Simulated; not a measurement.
A run for the program: R-wB97M-V/def2-TZVPPD on C2H6O (SMILES COC) with ghost functions, monomers drawn apart or pushed together. Files ending in .json are basis or fitting sets from the Basis Set Exchange.

Input:
```yaml
crystal:
  periodic: [false, false, false]
  atoms:
    - {symbol: C, position_ang: [-1.12908485, 0.45502465, 4.76673695]}
    - {symbol: O, position_ang: [-0.09954812, -0.21700729, 4.06317860]}
    - {symbol: C, position_ang: [1.12946683, -0.23551144, 4.76782096]}
    - {symbol: H, position_ang: [-0.85719977, 1.49830338, 4.96380823]}
    - {symbol: H, position_ang: [-1.34028178, -0.04377634, 5.71936448]}
    - {symbol: H, position_ang: [-2.01899345, 0.42858863, 4.14100005]}
    - {symbol: H, position_ang: [1.48640734, 0.78149956, 4.96616522]}
    - {symbol: H, position_ang: [1.85339600, -0.75294736, 4.14151940]}
    - {symbol: H, position_ang: [1.02520750, -0.76861162, 5.71951662]}
basis:
  gaussian:
    orbitals: def2-TZVPPD.json
    ghost_atoms:
      - {symbol: C, position_ang: [0.13632074, -0.07180237, -0.24360279]}
      - {symbol: O, position_ang: [0.37616137, 0.91958617, 0.73599155]}
      - {symbol: H, position_ang: [0.78906321, -0.94520369, -0.12156709]}
      - {symbol: H, position_ang: [0.34250758, 0.37162305, -1.21820739]}
      - {symbol: H, position_ang: [-0.90467890, -0.41821696, -0.23988016]}
      - {symbol: H, position_ang: [0.20181930, 0.53538961, 1.61094881]}
hamiltonian:
  xc: {name: wB97M-V}
scf: {lower_state_search: off}
```

Output:

```
WARN dft: RAYON_NUM_THREADS=1 ignored (pool sized by the plan → 1); use --threads N
Functional definition: wB97M-V
these checks for a lower state are left out or cut short: stability, starts, cluster_reference, orbital_swaps, neighbouring_geometries, increment
integrals: 0.41 GiB planned
1432 factors; their error is unknown
integrals: 0.45 GiB planned
503 factors; integrals over basis functions are off by at most 3.5e-5 eV
mean field: 2.25 GiB planned
mean field evaluation 1: about -4215.1347 eV, gradient 3.8e1 eV
mean field evaluation 2: about -4215.9983 eV, gradient 3.4e1 eV
mean field evaluation 4: about -4218.0585 eV, gradient 1.5e0 eV
mean field evaluation 8: about -4218.0435 eV, gradient 6.2e-1 eV
mean field evaluation 16: about -4218.0439 eV, gradient 1.4e-5 eV
mean field -4218.04394985 eV, -155.0102560641 hartree, gradient 6.3e-6 eV, S^2 0.000000; 0 other end points of the search recorded, 0 dependent functions left out
reference -4218.04400254 eV, -155.0102580005 hartree; 13, 13 occupied and 348, 348 virtual orbitals, 1432 factors
Total energy: -4218.04400254 eV, -155.0102580005 hartree
Checks for a lower state left out: stability, starts, cluster_reference, orbital_swaps, neighbouring_geometries, increment
```

Self-consistency was reached.

Cost: roughly 10 core-seconds.
